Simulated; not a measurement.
A run for the program: U-PBE/cc-pV(T+d)Z on SiF4 (SMILES F[Si](F)(F)F), a point of a bond scan (R = 1.411 Å). Files ending in .json are basis or fitting sets from the Basis Set Exchange.

Input:
```yaml
crystal:
  periodic: [false, false, false]
  atoms:
    - {symbol: F, position_ang: [0.38792503, 1.04334759, -0.86646914]}
    - {symbol: Si, position_ang: [-0.00000000, 0.00000000, 0.00000000]}
    - {symbol: F, position_ang: [-0.55031521, 0.60764267, 1.33585265]}
    - {symbol: F, position_ang: [-1.11927355, -0.85805452, -0.68377475]}
    - {symbol: F, position_ang: [1.23856096, -0.90886325, 0.31066558]}
basis:
  gaussian:
    orbitals: cc-pV_T+d_Z.json
hamiltonian:
  xc: {name: PBE}
magnetization: {spin_polarized: true, initial_magnetization: 0}
```

The head of its log:

```
WARN dft: RAYON_NUM_THREADS=1 ignored (pool sized by the plan → 1); use --threads N
Functional definition: PBE
integrals: 0.07 GiB planned
882 factors; their error is unknown
mean field: 0.61 GiB planned
mean field evaluation 1: about -18736.9730 eV, gradient 4.6e1 eV
mean field evaluation 2: about -18725.8539 eV, gradient 8.1e1 eV
```

Question: Predict the final total energy.

Answer: -688.7591 hartree.
